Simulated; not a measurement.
Calculation: frozen-core SC-NEVPT2@CASSCF(2e,2o)/cc-pVTZ // B3LYP-D3(BJ)/def2-TZVP.

Input:
```yaml
crystal:
  periodic: [false, false, false]
  atoms:
    - { symbol: C, position_ang: [0.571242, -0.000003, -0.000002] }
    - { symbol: H, position_ang: [-0.571242, 0.000003, 0.000002] }
basis:
  gaussian: { orbitals: cc-pVTZ }
correlation:
  method: sc_nevpt2
  active_space: { window: { electrons: 2, orbitals: 2 } }
total_charge: 1
magnetization:
  spin_polarized: false
  initial_magnetization: 2
```

Output:

```
WARN dft: RAYON_NUM_THREADS=2 ignored (pool sized by the plan → 2); use --threads N
Functional definition: HF
252 factors; integrals over basis functions are off by at most 8.9e-4 eV
mean field evaluation 1: about -1030.5779 eV, gradient 7.7e0 eV
mean field evaluation 2: about -1030.5785 eV, gradient 7.7e0 eV
mean field evaluation 4: about -1031.2978 eV, gradient 1.1e0 eV
mean field evaluation 8: about -1031.3211 eV, gradient 3.7e-2 eV
mean field evaluation 16: about -1031.3211 eV, gradient 6.3e-4 eV
mean field -1031.32109743 eV, -37.9003512761 hartree, gradient 1.8e-6 eV, S^2 2.000000; 2 other end points of the search recorded, 0 dependent functions left out
reference -1031.32109743 eV, -37.9003512761 hartree; 4, 2 occupied and 40, 42 virtual orbitals, 252 factors
state -1031.32109743 eV, -37.9003512761 hartree
state -1031.32109743 eV, -37.9003512761 hartree; corrected -1032.98790887 eV, -37.9616054665 hartree
Total energy: -1032.98790887 eV, -37.9616054665 hartree
```
